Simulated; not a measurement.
Calculated with an electronic-structure code (gas phase, PBE0-D4/def2-TZVP geometries, no zero-point term in ΔE). CCSD(T)/CBS is the MP2 limit (def2-TZVPP, def2-QZVPP) plus CCSD(T) − MP2 in def2-TZVPP, frozen cores. This one scheme is used for every species. Functionals use def2-TZVPP. Each species was taken in one conformer, which may not be the lowest.

Reaction (substitution at a C–C bond): `OCCCS` + `C#CO` → `C#COCCS` + CH₃OH

`OCCCS`:

Cartesian coordinates in Å:
```
O -1.389 1.194 1.703
C -0.254 1.031 0.883
C -0.287 -0.257 0.078
C 0.897 -0.373 -0.862
S 0.978 -1.937 -1.769
H -1.424 0.459 2.320
H -0.248 1.894 0.211
H 0.672 1.078 1.475
H -0.294 -1.118 0.755
H -1.222 -0.293 -0.490
H 0.919 0.457 -1.572
H 1.837 -0.337 -0.305
H -0.184 -1.799 -2.427
```

`C#CO`:

Cartesian coordinates in Å:
```
C -0.885 0.616 0.276
C 0.120 0.082 -0.097
O 1.232 -0.432 -0.538
H -1.778 1.084 0.611
H 1.310 -1.350 -0.253
```

`C#COCCS`:

Cartesian coordinates in Å:
```
C -2.750 -0.328 0.053
C -1.770 0.019 0.652
O -0.730 0.403 1.316
C 0.531 -0.079 0.804
C 0.893 0.610 -0.489
S 2.500 0.062 -1.106
H -3.630 -0.626 -0.461
H 1.257 0.141 1.585
H 0.463 -1.163 0.672
H 0.122 0.455 -1.245
H 0.991 1.685 -0.328
H 2.123 -1.179 -1.453
```

CH₃OH:

Z-matrix (Å, degrees):
```
C
O 1 1.409
H 1 1.097 2 112.4
H 1 1.090 2 107.0 3 -118.5
H 1 1.097 2 112.4 3 123.0
H 2 0.959 1 108.5 3 -61.6
```

Question: Is it downhill or uphill in electronic energy at CCSD(T)/CBS, and by how much? (Estimate.)

Answer: The calculation gave: Uphill: ΔE = +9.4 kcal/mol.

Question: What do these levels give: r2SCAN-D4, ωB97M-V, MP2/def2-TZVPP, SCS-MP2/def2-QZVPP, MP2/CBS(def2), CCSD/CBS(def2)? (An estimate is asked.)

Answer: the program gave: r2SCAN-D4 8.6, ωB97M-V 9.3, MP2/def2-TZVPP 9.6, SCS-MP2/def2-QZVPP 8.9, MP2/CBS(def2) 9.9, CCSD/CBS(def2) 9.6 kcal/mol.

Largest T1 diagnostic among the species: 0.013.

In def2-TZVPP, CCSD(T) changes the Hartree–Fock value by +1.7 kcal/mol (the triples alone add −0.2 kcal/mol) and MP2 changes it by +2.1 kcal/mol.

Wall-clock times of runs on species here (5 to 13 atoms): PBE0-D4/def2-TZVPP single point (4 runs), 0.45 to 3.9 s each on 2 to 4 threads; r2SCAN-D4/def2-TZVPP single point (4 runs), 1 to 6 s each on 2 to 4 threads; wB97M-V/def2-TZVPP single point (4 runs), 1.7 to 14 s each on 2 to 4 threads; PBE0-D4/def2-TZVP vibrational analysis (2 runs), 10 to 29 s each on 2 to 4 threads; MP2/def2-QZVPP single point (2 runs), 31 to 34 s each on 4 threads; CCSD(T)/def2-TZVPP single point (4 runs), 2.7 s to 5.3 min each on 2 to 4 threads. The processor was Arm Neoverse V2 (where recorded). Some hosts were shared with other jobs. The program was a development build.
